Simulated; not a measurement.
Reaction: C2H4Cl2 (1,1-dichloroethane, SMILES CC(Cl)Cl) → C2H4Cl (SMILES C[CH]Cl, doublet) + Cl (doublet) (the C-Cl bond breaks)
Each species at its own B3LYP-D3(BJ)/def2-TZVP minimum.

Total energies in hartree. Open shells are spin-unrestricted; no spin-orbit coupling. Correlated methods leave the cores frozen. No relativity.

| species | HF/cc-pV(T+d)Z | CCSD(T)/cc-pV(T+d)Z | HF/cc-pV(Q+d)Z | CCSD(T)/cc-pV(Q+d)Z | CCSD(T)/cc-pV(D+d)Z | CCSDT(Q)/cc-pV(D+d)Z |
|---|---|---|---|---|---|---|
| 1: C2H4Cl2 (1,1-dichloroethane, SMILES ClC(Cl)C) | -997.13225 | -997.94522 | -997.14459 | -998.01635 | -997.71115 | -997.71329 |
| 2: C2H4Cl (SMILES C[CH]Cl, doublet) | -537.57109 | -538.14570 | -537.57990 | -538.19233 | -537.98845 | -537.99019 |
| 3: Cl (doublet) | -459.48556 | -459.67356 | -459.48916 | -459.69449 | -459.60403 | -459.60445 |

### Question
Work out the bond dissociation energy (0 K, harmonic B3LYP-D3(BJ) zero-point energies) in kcal/mol: take Hartree-Fock from cc-pV(Q+d)Z, extrapolate the CCSD(T) correlation energy as X^-3 (X = 3, 4), and add CCSDT(Q) - CCSD(T) in cc-pV(D+d)Z. The further terms named in the bracket sum to -0.00559 hartree. 1 hartree = 627.51 kcal/mol.

### Answer

Species 1: correlation (64·(-0.87176) - 27·(-0.81297))/37 = -0.91466; step -0.00214; E1 = -997.14459 + (-0.91466) + (-0.00214) = -998.06139
Species 2: correlation (64·(-0.61243) - 27·(-0.57461))/37 = -0.64003; step -0.00174; E2 = -537.57990 + (-0.64003) + (-0.00174) = -538.22167
Species 3: correlation (64·(-0.20533) - 27·(-0.18800))/37 = -0.21798; step -0.00042; E3 = -459.48916 + (-0.21798) + (-0.00042) = -459.70756
-1·E1 +1·E2 +1·E3 -0.00559 = 0.12657 hartree = 79.4 kcal/mol.
